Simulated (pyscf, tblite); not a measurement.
# Routes from Cl–GeH(Cl)–Cl + Cl•

Candidate steps break at most two bonds and form at most two. Each was searched with GFN2-xTB (tblite) first. Optimised with ωB97X-D3(BJ)/def2-SVP in PySCF. Energies: ωB97M-D3(BJ)/def2-TZVP, kcal/mol, from the separated reactants, doublet surface; ΔG‡ with ideal gas, 1 atm, RRHO with modes under 100 cm⁻¹ raised to 100, one conformer, R ln 2 for chiral ones without a mode under 150 cm⁻¹.

| products | type | ΔE‡ | ΔE | ΔG‡ 298 K | ΔG‡ 900 K | ν‡ (cm⁻¹) |
|---|---|---|---|---|---|---|
| Cl• + Cl–GeH(Cl)–Cl | substitution at Ge | 32.5 | 0.0 | 40.5 | 57.7 | 190i |
| Cl–Cl + Cl–GeH•–Cl | atom transfer | 47.6 | +36.0 | 53.1 | 66.2 | 956i |

Row 1: On the reactant side the descent ends in what is likely a three-electron adduct, which functionals tend to overbind, 4.7 kcal/mol under the separated species and 35.8 kcal/mol under the saddle at ωB97X-D3(BJ)/def2-TZVP. On the product side the descent ends in what is likely a three-electron adduct, which functionals tend to overbind, 4.7 kcal/mol under the separated species and 35.8 kcal/mol under the saddle at ωB97X-D3(BJ)/def2-TZVP. Row 2: On the reactant side the descent ends in what is likely a three-electron adduct, which functionals tend to overbind, 4.7 kcal/mol under the separated species and 55.4 kcal/mol under the saddle at ωB97X-D3(BJ)/def2-TZVP. Its imaginary mode of 956i is very stiff for the transfer of a Cl atom, and such radicals usually take Cl from Cl–Cl with little barrier. The saddle may therefore sit at a crossing of electronic states, with its barrier too high. 

Candidates for which no direct saddle was found, with how the search ended (this doesn't prove that none exists):
- Cl + Cl–Ge:–Cl + HCl: search ended without exactly one imaginary mode
- Cl–Ge•(Cl)–Cl + HCl: saddle search did not converge
- Cl–Ge(Cl)(Cl)–Cl + H: saddle search did not converge
- Cl–Cl + Cl–GeH: + Cl: saddle found joins the same species on both sides

Abstraction of H by the radical, which gives HCl, was not located in this set and often lies lower. Plain bond fissions and candidates not yet searched are not listed, and one of them may be faster. Each barrier is that of the saddle found; lower ones may exist. Left out: orbital degeneracy and the spin-orbit lowering of Cl. Elements up to Kr have no core potential and no relativistic terms here.
